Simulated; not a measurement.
# BH₂+ (triplet): inputs that go wrong at angle H2–B1–H3 = 180.0°

3 inputs are run for BH₂+ (triplet) as typed; the log has to tell whether the result can be used and what must change.

The runs use an electronic-structure code, Gaussian basis; the settings change from run to run.

12 further runs of the same task are left out: 2 for a known fault of the program, 7 that didn't finish, 3 set aside as unsound or not needed.

## Step 1: The system

The geometry derives from a PBE0/def2-TZVP stationary point (not a proven minimum). One angle is set to the value named; bond lengths are kept.

3 atoms, charge 1, spin multiplicity 3.

Atoms are counted from 1 here; the program's logs count them from 0.

Bond lengths: B1–H2 1.291 Å, B1–H3 1.291 Å. Angles: H2–B1–H3 180.0°.

## Step 2: Try 1

File in.yaml:

```yaml
crystal:
  periodic: [false, false, false]
  atoms:
    - {symbol: B, position_ang: [0.000000, 0.000000, 0.000000]}
    - {symbol: H, position_ang: [0.000000, 0.000000, -1.290881]}
    - {symbol: H, position_ang: [0.000000, 0.000000, 1.290881]}
basis:
  gaussian: {orbitals: def2-mTZVP}
total_charge: 1
magnetization: {spin_polarized: false, initial_magnetization: 2}
correlation: {method: fic_mrcisd_q, electrons: outside_noble_gas, active_space: {window: {electrons: 4, orbitals: 4}, states: [{multiplicity: 3, weights: [1, 1]}], root: 2}}
scf: {lower_state_search: light}
```

Command:

```
$ dft run in.yaml --threads 1 --pin off --events-out ev --progress --plain --max-ram 2393MiB
```

Output:

```text
Error: the active space averages no state 2, counted from zero
```

It took 0.03 s on 1 thread of Arm Neoverse V2, shared host.

**Diagnosis.** The run was refused. The root asked for lies beyond the states averaged. Cure: average more states or name a lower root.

## Step 3: Try 2

File in.yaml:

```yaml
crystal:
  periodic: [false, false, false]
  atoms:
    - {symbol: B, position_ang: [0.000000, 0.000000, 0.000000]}
    - {symbol: H, position_ang: [0.000000, 0.000000, -1.290881]}
    - {symbol: H, position_ang: [0.000000, 0.000000, 1.290881]}
basis:
  gaussian: {orbitals: "6-31G*", point_charges: [{charge: -0.50, position_ang: [3.474, -0.033, -0.438]}]}
total_charge: 1
magnetization: {spin_polarized: false, initial_magnetization: 2}
correlation: {method: sc_nevpt2, electrons: all, active_space: {window: {electrons: 2, orbitals: 8}}}
scf: {max_iter: 3}
```

Same command.

Output:

```text
Error: invalid value for `basis.gaussian`: such a run doesn't read scf.max_iter; remove what it names
```

Run time: 0.03 s. Hardware: 1 thread of Arm Neoverse V2, shared host.

Diagnosis: The run was refused. The input holds a key that the program doesn't read here. Fix: remove it or spell it as the reference does.

## Step 4: Try 3

File in.yaml:

```yaml
crystal:
  periodic: [false, false, false]
  atoms:
    - {symbol: B, position_ang: [0.000000, 0.000000, 0.000000]}
    - {symbol: H, position_ang: [0.000000, 0.000000, -1.290881]}
    - {symbol: H, position_ang: [0.000000, 0.000000, 1.290881]}
basis:
  gaussian: {orbitals: def2-SVPD}
total_charge: 1
magnetization: {spin_polarized: false, initial_magnetization: 2}
hamiltonian: {xc: {name: PBE0}}
correlation: {method: ccsdtqp, electrons: outside_noble_gas, diis_vectors: 1}
scf: {lower_state_search: light}
```

Same command.

Output:

```text
Error: YAML parse error: error: line 12 column 23: unknown variant `ccsdtqp`, expected one of mp2, rpa, ccsd, ccsd_t, bccd, bccd_t, ccsdt, ccsdt_q, ccsdt_q_b, ccsdtq, fci, sc_nevpt2, fic_nevpt4_sd, fic_mrcisd_q, fic_mrcisd_q_relaxed
  --> <input>:12:23
   |
10 | magnetization: {spin_polarized: false, initial_magnetization: 2}
11 | hamiltonian: {xc: {name: PBE0}}
12 | correlation: {method: ccsdtqp, electrons: outside_noble_gas, diis_vectors: 1}
   |                       ^ unknown variant `ccsdtqp`, expected one of mp2, rpa, ccsd, ccsd_t, bccd, bccd_t, ccsdt, ccsdt_q, ccsdt_q_b, ccsdtq, fci, sc_nevpt2, fic_nevpt4_sd, fic_mrcisd_q, fic_mrcisd_q_relaxed
13 | scf: {lower_state_search: light}
   |
```

Run time: 0.03 s. Hardware: 1 thread of Arm Neoverse V2, shared host.

What is wrong: The run was refused. The method's name isn't one that the program knows. Cure: name one from the list in the message.

## Step 5: Summary

| try | level | ended | cause | time |
| --- | --- | --- | --- | --- |
| 1 | MRCISD+Q(4,4)/def2-mTZVP | refused | the root asked for lies beyond the states averaged | 0.03 s |
| 2 | NEVPT2(2,8)/6-31G* | refused | the input holds a key that the program doesn't read here | 0.03 s |
| 3 | 'ccsdtqp'/def2-SVPD | refused | the method's name isn't one that the program knows | 0.03 s |

3 refused.
